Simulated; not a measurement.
Results of r²SCAN-D4 (plane waves, PAW) for HgS (P3₂21, No. 154).

Run with plane-wave cutoff 560 eV, 12×12×4 k mesh (along the axes of the cell as run), Fermi–Dirac smearing 0.01 eV, scalar-relativistic PAW data made under PBE.

The cell is scaled about its equilibrium volume:

Shape and atoms are relaxed at each volume.

```csv
V (Å³/atom),P (GPa),direct gap at Γ (eV),smallest gap on the k mesh (eV),c (Å)
23.392,1.01,1.664,1.624,9.498
23.880,0.47,1.744,1.706,9.541
24.367,0.01,1.816,1.780,9.569
24.854,-0.37,1.891,1.855,9.601
25.342,-0.70,1.958,1.921,9.641
```

A straight line through the gaps at Γ against ln V gives a volume deformation potential dE_g(Γ)/d ln V of 3.7 eV: the gap at Γ narrows under compression.

Note: the bulk modulus comes from volumes at which shape and atoms were relaxed.

Spin–orbit coupling is not included.
